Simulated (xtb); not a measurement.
Species: C₂H₅Cl, SMILES `CCCl` (charge 0, multiplicity 1).

Problem. Give a relaxed geometry from GFN2-xTB (xtb 6.7.1).

Solution. One answer among several that fit: the end point of this relaxation (other conformers can exist; outside a Z-matrix the atoms follow the SMILES, hydrogens last).
Z-matrix (Å, degrees):
```
C
H 1 1.0897
H 1 1.0897 2 109.79
C 1 1.5146 2 111.58 3 -124.23
H 4 1.0871 1 110.62 2 -178.59
H 4 1.0871 5 108.62 1 -121.58
H 4 1.0881 5 108.79 6 -118.27
Cl 1 1.7884 2 106.54 3 114.99
```
